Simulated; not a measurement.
**CCSDTQ/6-31G run of [AlH4]− (SMILES [AlH4-])**

What is the vertical ionisation energy of [AlH4]− at CCSDTQ/6-31G? 

The calculation is run with an electronic-structure code.

2 further runs of the same task are left out: 2 set aside as unsound or not needed.

## Step 1: The system as given

[AlH4]− has 5 atoms, charge -1, and is taken as a singlet. SMILES: `[AlH4-]`. Geometry: a GFN2-xTB relaxation, a rough one for these elements and not checked as a minimum.

Bond lengths: Al1–H2 1.628 Å, Al1–H3 1.628 Å, Al1–H4 1.628 Å, Al1–H5 1.627 Å. Angles: H2–Al1–H3 109.4°, H2–Al1–H4 109.5°, H2–Al1–H5 109.4°, H3–Al1–H4 109.5°, H3–Al1–H5 109.4°, H4–Al1–H5 109.6°.

## Step 2: The energy at CCSDTQ/6-31G

The input, job.yaml:

```yaml
crystal:
  periodic: [false, false, false]
  atoms:
    - {symbol: Al, position_ang: [-0.000020, 0.000060, -0.001080]}
    - {symbol: H, position_ang: [1.443510, -0.504270, 0.556410]}
    - {symbol: H, position_ang: [-1.182970, -0.604500, 0.939130]}
    - {symbol: H, position_ang: [-0.203840, -0.517130, -1.530710]}
    - {symbol: H, position_ang: [-0.056670, 1.625850, 0.036250]}
basis:
  gaussian:
    orbitals: 6-31G
total_charge: -1
correlation:
  method: ccsdtq
  frozen_orbitals: {Al: 5, H: 0}
accuracy: high
scf:
  omitted_lower_state_checks: [cluster_reference, increment]
```

The run is started by

```sh
$ dft run job.yaml --threads 1 --pin off --max-ram 2610MiB --events-out events.jsonl --progress --plain --runs-dir runs
```

Output, cut to the lines that bear on the results:

```text
Warning: RAYON_NUM_THREADS=1 ignored (pool sized by the plan → 1); use --threads N
Functional definition: HF
  name "HF"
[...]
483 factors; integrals over basis functions are off by at most 2.7e-9 eV
[...]
mean field -6644.55874472 eV, -244.1830300249 hartree, gradient 2.0e-8 eV, S^2 0.000000; 0 other end points of the search recorded, 0 dependent functions left out
5 core orbitals not correlated: weight in the atoms' cores, before any rotation towards them, 1.000 or more for the frozen orbitals, at most 0.000 for the correlated occupied ones
reference -6644.55874472 eV, -244.1830300249 hartree; 4, 4 occupied and 12, 12 virtual orbitals, 483 factors
second order -1.46258207 eV of doubles, -0.00000000 eV of singles
cycle   1  -1.84802993 eV  change   -3.9e-1 eV  update   5.6e-2
[...]
cycle  18  -2.08386681 eV  change  -2.8e-10 eV  update  4.5e-10
Total energy: -6646.64261154 eV, -244.2596107178 hartree
Checks for a lower state left out: cluster_reference, increment
```

Run time: 4.5 s. Hardware: 1 thread of Arm Neoverse V1, shared host; peak memory 0.11 GiB.

## Step 3: Doublet neutral AlH4

The input, molecule.yaml:

```yaml
crystal:
  periodic: [false, false, false]
  atoms:
    - symbol: Al
      position_ang: [-0.000020, 0.000060, -0.001080]
    - symbol: H
      position_ang: [1.443510, -0.504270, 0.556410]
    - symbol: H
      position_ang: [-1.182970, -0.604500, 0.939130]
    - symbol: H
      position_ang: [-0.203840, -0.517130, -1.530710]
    - symbol: H
      position_ang: [-0.056670, 1.625850, 0.036250]
basis:
  gaussian:
    orbitals: 6-31G
magnetization:
  spin_polarized: true
  initial_magnetization: 1
correlation:
  method: ccsdtq
  frozen_orbitals: {Al: 5, H: 0}
accuracy: high
scf:
  omitted_lower_state_checks: [cluster_reference, increment]
```

The run is started by

```sh
$ dft run molecule.yaml --threads 1 --pin off --max-ram 2610MiB --events-out events.jsonl --progress --plain --runs-dir runs
```

Output:

```text
Warning: RAYON_NUM_THREADS=1 ignored (pool sized by the plan → 1); use --threads N
[... 13 lines left out ...]
5 core orbitals not correlated: weight in the atoms' cores, before any rotation towards them, 1.000 or more for the frozen orbitals, at most 0.000 for the correlated occupied ones
[... 79 lines left out ...]
Total energy: -6642.45473814 eV, -244.1057092093 hartree
Checks for a lower state left out: cluster_reference, increment
```

It took 39 s on 1 thread of Arm Neoverse V1, shared host; peak memory 0.12 GiB.

## Step 4: Summary of results

Level: CCSDTQ/6-31G, 5 core orbitals frozen.

| quantity | value |
| --- | --- |
| singlet [AlH4]−: total energy | -244.25961 Eh |
| singlet [AlH4]−: correlation energy (5 core orbitals frozen) | -76.6 mEh |
| singlet [AlH4]−: T1 diagnostic | 0.014 |
| doublet neutral AlH4: total energy | -244.10571 Eh |
| doublet neutral AlH4: correlation energy (5 core orbitals frozen) | -70.9 mEh |
| doublet neutral AlH4: ⟨S²⟩ of the reference determinant | 0.762 |
| doublet neutral AlH4: T1 diagnostic | 0.093 |
| vertical detachment energy (to the doublet neutral) | 4.188 eV |

**Reading.** Removing an electron at fixed nuclei costs 4.19 eV (404 kJ/mol).
